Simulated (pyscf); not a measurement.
A first-order saddle from PySCF, ωB97X-D3(BJ)/def2-SVP:

```xyz
11

Cl     2.1247     1.2330    -1.1707
Hf     0.0899     1.3208    -0.0420
Cl    -0.1632     3.4901     0.8077
Cl    -1.7717     1.2309    -1.4828
H      0.3094     0.8010     1.8634
O     -0.3043    -0.6974     0.4493
Si    -1.3761    -1.9513     0.0396
H     -0.0129    -0.1568     1.4370
H     -2.7569    -1.5445     0.4051
H     -0.9688    -3.1530     0.8128
H     -1.2456    -2.1819    -1.4187
```
Charge 0, spin multiplicity 1.

Surface: singlet, charge 0. Lowest wavenumbers (cm⁻¹): 1139i, 25, 72, 77, 98.

**Question.** Which two sides does it connect, and which bonds change?

**Answer.** `[Cl][HfH]([Cl])[Cl]` + `[OH][SiH3]` ⇌ `[SiH3][O][Hf]([Cl])([Cl])[Cl]` + `[H][H]`, a four-centre exchange read from left to right: H–Hf, H–O broken and Hf–O, H–H formed. At ωB97M-D3(BJ)/def2-TZVP it lies -36.2 kJ/mol from the left side and +153.4 kJ/mol from the right (each side as separated species at their lowest minima found). On the reactant side the descent ends in an adduct with a Hf–O contact, 91.8 kJ/mol under the separated species and 37.4 kJ/mol under the saddle at ωB97X-D3(BJ)/def2-TZVP. At ωB97M-D3(BJ) the saddle lies under the separated reactants, which points to a path from their complex (located at ωB97X-D3(BJ) alone). What is counted as formed (Hf–O) is already present as a longer contact in the reactant adduct; forming that adduct is a step of its own. At the saddle there is also a short H–Hf contact that neither side keeps. At ωB97X-D3(BJ)/def2-TZVP the barrier from the zero used here is -54.4 kJ/mol. One saddle was located; it need not be the lowest between these sides. Elements past Kr carry the def2 core potentials, without spin-orbit coupling.
